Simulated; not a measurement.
**Anatase TiO2 (metastable phase)**

Level of theory: PBEsol (PAW).

Settings: plane-wave cutoff 500 eV, 8×8×1 k mesh (along the axes of the cell as run), gaussian smearing 0.02 eV, scalar-relativistic PAW data made under PBE.

Cell: relaxed at this level.

| Property | Result |
|---|---|
| surface energy of the (101) face | 0.58 J/m² |
| ionisation potential of the slab | 7.45 eV |

The slab of 24 atoms is relaxed and unreconstructed.

Static lattice: no zero-point or thermal effects.

Computing time: about 30 core-minutes (a rough figure).

The program is a quantum-chemistry and plane-wave code.
